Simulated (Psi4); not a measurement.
# HBS (hydrogen boron sulfide): B3LYP/def2-SVP (sweep point 7)

What is the vertical ionisation energy of HBS (hydrogen boron sulfide) at B3LYP/def2-SVP (sweep point 7)? 

The results are computed with Psi4 1.11.

4 further runs of the same task are left out: 4 set aside as unsound or not needed.

## 1. The molecule

HBS: 3 atoms, total charge 0, spin state singlet. As SMILES, `B=S`. Geometry: relaxed at PBE0-D4/def2-TZVP.

Bond lengths: B1–S2 1.598 Å, B1–H3 1.175 Å. Angles: S2–B1–H3 180.0°.

## 2. A single-point energy at B3LYP/def2-SVP (sweep point 7)

job.dat

```
memory 1.6 GB

molecule {
  0 1
  B     -0.038660    -0.014560     0.134750
  S      0.399170     0.147640    -1.393290
  H     -0.360510    -0.133080     1.258530
  symmetry c1
}

set {
  basis def2-SVP
  puream true
  scf_type pk
  dft_radial_points 150
  dft_spherical_points 974
}

energy("b3lyp")
```

On the command line:

```sh
$ psi4 -i job.dat -o job.out -n 1
```

job.out, cut to the lines that bear on the results:

```text
[...]
  Running in c1 symmetry.
[...]
  Nuclear repulsion =   31.801084826958359
[...]
  Multiplicity = 1
[...]
  Nalpha       = 11
  Nbeta        = 11
[...]
    Number of basis functions: 37
[...]
   @RKS iter   1:  -423.46350132782180   -3.08637e-01   8.09041e-03 DIIS/ADIIS
[...]
   @RKS iter   7:  -423.52840522014776   -2.31534e-08   8.55912e-07 DIIS
[...]
    Orbital Energies [Eh]
    ---------------------
    Doubly Occupied:
       1A    -88.841622     2A     -7.938502     3A     -6.817787
       4A     -5.903538     5A     -5.902685     6A     -5.902685
       7A     -0.729708     8A     -0.478845     9A     -0.381881
      10A     -0.300203    11A     -0.300203
[...]
  @RKS Final Energy:  -423.52840522014776
   => Energetics <=
    Nuclear Repulsion Energy =             31.8010848269583590
    One-Electron Energy =                -646.3841237333732579
    Two-Electron Energy =                 215.3019761192484225
    DFT Exchange-Correlation Energy =     -24.2473424329812772
    Empirical Dispersion Energy =           0.0000000000000000
    VV10 Nonlocal Energy =                  0.0000000000000000
    Total Energy =                       -423.5284052201477607
[...]
 Multipole Moments:
 ------------------------------------------------------------------------------------
     Multipole            Electronic (a.u.)      Nuclear  (a.u.)        Total (a.u.)
 ------------------------------------------------------------------------------------
 L = 1.  Multiply by 2.5417464519 to convert [e a0] to [Debye]
 Dipole X            :          0.5821981           -1.0652455           -0.4830474
 Dipole Y            :          0.0597313           -0.1098397           -0.0501084
 Dipole Z            :         -0.0000000            0.0000000           -0.0000000
 Magnitude           :                                                    0.4856394
[...]
```

It took 7.8 s on 1 thread of Intel Xeon at 2.70GHz, shared host; peak memory 0.64 GiB.

## 3. The doublet cation at the same level

input.dat

```
memory 1600 mb

molecule {
  1 2
  B     -0.038660    -0.014560     0.134750
  S      0.399170     0.147640    -1.393290
  H     -0.360510    -0.133080     1.258530
  symmetry c1
}

set reference uks
set puream true
set scf_type pk
set dft_radial_points 150
set dft_spherical_points 974
set maxiter 100

E, wfn = energy('b3lyp/def2-SVP', return_wfn=True)
```

On the command line:

```sh
$ psi4 input.dat output.dat -n 1
```

output.dat:

```text
[...]
  Running in c1 symmetry.
[...]
  Nuclear repulsion =   31.801084826958359
[...]
  Multiplicity = 2
[...]
  Nalpha       = 11
  Nbeta        = 10
[...]
    Number of basis functions: 37
[...]
   @UKS iter   1:  -423.08854338770806    6.63210e-02   4.75720e-03 DIIS/ADIIS
[...]
   @UKS iter   8:  -423.11612420545316   -4.55426e-08   7.20384e-07 DIIS
[...]
   @S^2 Observed:                7.524770296E-01
[...]
    Orbital Energies [Eh]
    ---------------------
    Alpha Occupied:
       1A    -89.203540     2A     -8.298737     3A     -7.142667
       4A     -6.274131     5A     -6.260537     6A     -6.257896
       7A     -1.087632     8A     -0.756584     9A     -0.692164
      10A     -0.655087    11A     -0.616479
    Alpha Virtual:
      12A     -0.342062    13A     -0.323389    14A     -0.176990
      15A     -0.091479    16A     -0.015026    17A      0.032999
      18A      0.042362    19A      0.076162    20A      0.278153
      21A      0.298176    22A      0.299642    23A      0.301125
      24A      0.306714    25A      0.339161    26A      0.436639
[...]
  @UKS Final Energy:  -423.11612420545316
   => Energetics <=
    Nuclear Repulsion Energy =             31.8010848269583590
    One-Electron Energy =                -638.9867859950954880
    Two-Electron Energy =                 208.0816159035245505
    DFT Exchange-Correlation Energy =     -24.0120389408405792
    Empirical Dispersion Energy =           0.0000000000000000
    VV10 Nonlocal Energy =                  0.0000000000000000
    Total Energy =                       -423.1161242054531613
[...]
 Multipole Moments:
 ------------------------------------------------------------------------------------
     Multipole            Electronic (a.u.)      Nuclear  (a.u.)        Total (a.u.)
 ------------------------------------------------------------------------------------
 L = 1.  Multiply by 2.5417464519 to convert [e a0] to [Debye]
 Dipole X            :          0.1415269           -1.0652455           -0.9237186
 Dipole Y            :          0.0138032           -0.1098397           -0.0960365
 Dipole Z            :          0.0000000            0.0000000            0.0000000
 Magnitude           :                                                    0.9286975
[...]
```

It took 11 s on 1 thread of Intel Xeon at 2.70GHz, shared host; peak memory 0.64 GiB.

## 4. Summary of results

Level: B3LYP/def2-SVP (sweep point 7).

| quantity | value |
| --- | --- |
| singlet HBS: total energy | -423.52841 Eh |
| singlet HBS: dipole moment | 1.23 D |
| singlet HBS: HOMO energy | -8.17 eV |
| singlet HBS: LUMO energy | -1.12 eV |
| singlet HBS: HOMO–LUMO gap | 7.05 eV |
| doublet cation: total energy | -423.11612 Eh |
| doublet cation: HOMO energy (highest over α and β) | -16.45 eV |
| doublet cation: LUMO energy (lowest over α and β) | -14.27 eV |
| doublet cation: ⟨S²⟩ | 0.752 |
| vertical ionisation energy (to the doublet cation) | 11.219 eV |

The vertical ionisation energy comes to 11.22 eV (259 kcal/mol). −ε(HOMO) before ionisation, 8.17 eV, is 3.05 eV below this ionisation energy.
